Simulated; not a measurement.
A run for the program: U-CCSD(T)/def2-TZVPP on CN, 2S+1 = 2, a spin state set in the input, which need not be the lowest, a point of a bond scan (R = 1.160 Å).

Input:
```yaml
crystal:
  periodic: [false, false, false]
  atoms:
    - {symbol: C, position_ang: [0.00000000, 0.00000000, 0.00000000]}
    - {symbol: N, position_ang: [0.00000000, 0.00000000, 1.16006400]}
basis:
  gaussian:
    orbitals: def2-TZVPP
magnetization: {spin_polarized: true, initial_magnetization: 1}
correlation: {method: ccsd_t, electrons: valence}
output: {orbitals: {seedname: ./end}}
```

The log:

```
WARN dft: RAYON_NUM_THREADS=1 ignored (pool sized by the plan → 1); use --threads N
Functional definition: HF
integrals: 0.04 GiB planned
393 factors; integrals over basis functions are off by at most 1.3e-3 eV
mean field: 0.09 GiB planned
mean field evaluation 1: about -2507.8435 eV, gradient 1.7e1 eV
mean field evaluation 2: about -2507.8525 eV, gradient 1.7e1 eV
mean field evaluation 4: about -2509.2521 eV, gradient 2.7e0 eV
mean field evaluation 8: about -2509.6594 eV, gradient 1.3e0 eV
mean field evaluation 16: about -2509.9495 eV, gradient 3.3e-1 eV
mean field evaluation 32: about -2509.5975 eV, gradient 2.4e0 eV
mean field evaluation 64: about -2509.2485 eV, gradient 3.2e0 eV
mean field evaluation 96: about -2509.4190 eV, gradient 1.6e-3 eV
mean field evaluation 128: about -2506.6905 eV, gradient 5.2e0 eV
mean field evaluation 160: about -2509.4190 eV, gradient 1.6e-2 eV
mean field -2509.95316748 eV, -92.2390775977 hartree, gradient 6.1e-6 eV, S^2 1.114199; 7 other end points of the search recorded, 0 dependent functions left out
determinant -2509.95316748 eV, -92.2390775977 hartree, with singles and doubles -2518.37208381 eV, -92.5484670659 hartree
determinant -2509.53313957 eV, -92.2236418567 hartree, with singles and doubles -2517.86534903 eV, -92.5298449065 hartree
determinant -2509.49593987 eV, -92.2222747927 hartree, with singles and doubles -2518.30740842 eV, -92.5460902893 hartree
determinant -2509.41902592 eV, -92.2194482572 hartree, with singles and doubles -2517.30358659 eV, -92.5092005175 hartree
determinant -2509.95316748 eV, -92.2390775977 hartree, with singles and doubles -2518.41098446 eV, -92.5498966388 hartree
determinant -2509.53313957 eV, -92.2236418567 hartree, with singles and doubles -2518.35514744 eV, -92.5478446661 hartree
determinant -2509.49593987 eV, -92.2222747927 hartree, with singles and doubles -2518.39804904 eV, -92.5494212707 hartree
2 core orbitals not correlated
reference -2509.95316748 eV, -92.2390775977 hartree; 5, 4 occupied and 55, 56 virtual orbitals, 393 factors
second order -7.49379380 eV of doubles, -0.00000000 eV of singles
coupled cluster: 0.16 GiB planned
cycle   1  -8.45781528 eV  change    1.7e-6 eV  update   2.2e-6
coupled cluster: 0.16 GiB planned
perturbative correction -0.48957274 eV, -0.0179914665 hartree
Total energy: -2518.90055550 eV, -92.5678880426 hartree
```

The calculation finished and met its thresholds. Its determinant has ⟨S²⟩ = 1.11, a mixture of spin states.

Cost: about 9 core-seconds (a rough figure).
